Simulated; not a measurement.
# SiH₂Cl (doublet): trial inputs and their diagnosis at distance Cl1–H2 along a hydrogen transfer = 1.602 Å

2 inputs are run for SiH₂Cl (doublet) as typed; the log has to tell whether the result can be used and what must change.

The runs use an electronic-structure code, Gaussian basis; the settings change from run to run.

8 further runs of the same task are left out: 8 that didn't finish.

## Step 1: The geometry

The geometry derives from fragments relaxed apart (PBE0/def2-TZVP) and kept rigid, so it is no stationary point. A hydrogen atom is moved between rigid fragments.

4 atoms, charge 0, spin multiplicity 2.

Atoms are counted from 1 here; the program's logs count them from 0.

Bond lengths: Cl1–H2 1.602 Å, Si3–H4 1.532 Å.

## Step 2: Input 1

in.yaml

```yaml
crystal:
  periodic: [false, false, false]
  atoms:
    - {symbol: Cl, position_ang: [-1.571622, 0.022748, 0.000000]}
    - {symbol: H, position_ang: [0.030378, 0.022748, 0.000000]}
    - {symbol: Si, position_ang: [1.900378, 0.022748, 0.000000]}
    - {symbol: H, position_ang: [2.296812, -1.456765, 0.000000]}
basis:
  gaussian: {orbitals: 6-31G}
magnetization: {spin_polarized: false, initial_magnetization: 1}
correlation: {active_space: {window: {electrons: 3, orbitals: 3}, states: [{multiplicity: 2, weights: [0]}]}}
```

Run with:

```
> dft run in.yaml --threads 1 --pin off --events-out ev --progress --plain --max-ram 2393MiB
```

Log:

```text
Error: set 0 asks for 1 states and needs as many positive weights; it has [0.0]
```

Run time: 0.03 s. Hardware: 1 thread of Intel Xeon Platinum 8375C at 2.90GHz, shared host.

Diagnosis: The run was refused. The list of states asked for (weights, spin or count) can't be met. Cure: mend what the message names.

## Step 3: Input 2

in.yaml

```yaml
crystal:
  periodic: [false, false, false]
  atoms:
    - {symbol: Cl, position_ang: [-1.571622, 0.022748, 0.000000]}
    - {symbol: H, position_ang: [0.030378, 0.022748, 0.000000]}
    - {symbol: Si, position_ang: [1.900378, 0.022748, 0.000000]}
    - {symbol: H, position_ang: [2.296812, -1.456765, 0.000000]}
basis:
  gaussian: {orbitals: 6-31G}
correlation: {method: sc_nevpt2, electrons: valence, active_space: {window: {electrons: 3, orbitals: 3}}}
accuracy: high
magnetization: {spin_polarized: true, initial_magnetization: 1}
```

Same command.

Log:

```text
Error: invalid value for `correlation.active_space`: it starts from restricted Hartree–Fock orbitals; set hamiltonian.xc: hf without magnetization.spin_polarized
```

Run time: 0.03 s. Hardware: 1 thread of Intel Xeon Platinum 8375C at 2.90GHz, shared host.

**Diagnosis.** The run was refused. An active space is asked on unrestricted orbitals. To mend it, drop spin_polarized: true.

## Step 4: Summary

| input | level | ended | cause | time |
| --- | --- | --- | --- | --- |
| 1 | CASSCF(3,3)/6-31G | refused | the list of states asked for (weights, spin or count) can't be met | 0.03 s |
| 2 | NEVPT2(3,3)/6-31G | refused | an active space is asked on unrestricted orbitals | 0.03 s |

2 refused.
